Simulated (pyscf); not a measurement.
H₂N–Os(=O)(=O)(=O)–OH (SMILES [NH2][Os](=[O])(=[O])(=[O])[OH]) → O=Os(=O)(=O)=O (SMILES [O]=[Os](=[O])(=[O])=[O]) + NH₃ (SMILES N), an elimination (singlet surface; N–Os, H–O broken, H–N formed). Single points on ωB97X-D3(BJ)/def2-SVP structures (PySCF, gas phase). Energies in kJ/mol from the reactant's lowest minimum found.

Small-basis levels: PySCF, no dispersion term, spherical d functions. AM1 to PM7: differences of heats of formation from MOPAC, which are fitted to 298 K values and so differ in kind from electronic energies by zero-point and thermal terms. GFN2-xTB: tblite. Cost: rough CPU time at the saddle relative to B3LYP/6-31G*+LANL2DZ, from one job on a shared machine.

```
level                    barrier  reaction energy        cost
-----------------------  -------  ---------------  ----------
HF/6-31G*+LANL2DZ          102.4            -93.8         0.2
SVWN5/6-31G*+LANL2DZ        30.1             +1.9           1
BP86/6-31G*+LANL2DZ            ?            -66.8           2
PBE/6-31G*+LANL2DZ          32.1            -61.6           2
B3LYP/LANL2DZ               69.1             -8.0         0.8
B3LYP/6-31G*+LANL2DZ           ?            -74.3           1
M06-2X/6-31G*+LANL2DZ       58.8            -55.1           3
B3LYP/6-311+G**+LANL2DZ     66.6            -53.3           2
B3LYP/def2-SVP              46.1            -66.5         1.0
GFN2-xTB                   100.9            +20.6           –
PM6                        141.1             +6.6           –
PM7                        232.8            +86.5           –
ωB97M-D3(BJ)/def2-TZVP         ?            -73.7           –
```

Q: Complete the blanks.

A: 
- BP86/6-31G*+LANL2DZ, barrier: 32.9
- B3LYP/6-31G*+LANL2DZ, barrier: 48.8
- ωB97M-D3(BJ)/def2-TZVP, barrier: 58.9

Against the last row the barrier runs from -28.9 (SVWN5/6-31G*+LANL2DZ) to +173.8 kJ/mol (PM7). ωB97M-D3(BJ)/def2-TZVP has limits of its own. On the reactant side the descent ends in a point of other shape or electronic state (no frequency run), 44.2 kJ/mol over the lowest minimum found and 15.5 kJ/mol under the saddle at ωB97X-D3(BJ)/def2-TZVP. On the product side the descent ends in a bound adduct, 44.2 kJ/mol under the separated species and 169.9 kJ/mol under the saddle at ωB97X-D3(BJ)/def2-TZVP. One saddle was located; it need not be the lowest between these sides. In the def2 sets elements past Kr carry core potentials, without spin-orbit coupling.
